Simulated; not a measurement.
Reactions of C₄H₇NO (`COCCC#N`).

Isolated molecules relaxed with PBE0-D4/def2-TZVP; ΔE leaves out vibrations. CCSD(T)/CBS is the MP2 limit (def2-TZVPP, def2-QZVPP) plus CCSD(T) − MP2 in def2-TZVPP, frozen cores. This one scheme is used for every species. Functionals use def2-TZVPP. Triplets are unrestricted, without spin–orbit coupling. One conformer a species, not always the lowest.

```csv
reaction,ωB97X-V (kJ/mol),HF/CBS(def2) (kJ/mol)
`COCCC#N` → `[CH2]` (triplet) + `N#CCCO`,411,259
`COCCC#N` + HCl → `N#CCCl` + `COC`,59,59
`COCCC#N` → `C/C=N/C(C)=O`,-62,-49
`COCCC#N` + H₂ → `CCC#N` + CH₃OH,-87,-105
`COCCC#N` → `CCN=C=CO`,110,136
`COCCC#N` + H–F → `COCF` + `CC#N`,0,-10
`COCCC#N` + `C=N` → `C=NC#N` + `CCOC`,30,34
`COCCC#N` + BH₃ → `BC#N` + `CCOC`,-62,-61
`COCCC#N` + H–F → `COCCF` + `C#N`,70,65
`COCCC#N` → `COCC#N` + `[CH2]` (triplet),462,309
```

Question: Give the CCSD(T)/CBS values in the same order. (Best estimate.)

Answer: The calculation gave: 396, 61, -52, -91, 111, 15, 34, -66, 81, 452 kJ/mol.

Largest T1 diagnostic: 0.016, for `C=NC#N`.

Wall-clock times of runs on species here: PBE0-D4/def2-TZVP vibrational analysis (21 runs), 0.15 s to 5.5 min each. They ran on 2 to 4 threads of various AMD EPYC, Arm Neoverse and Intel Xeon processors (where recorded). Some shared hosts; development build.
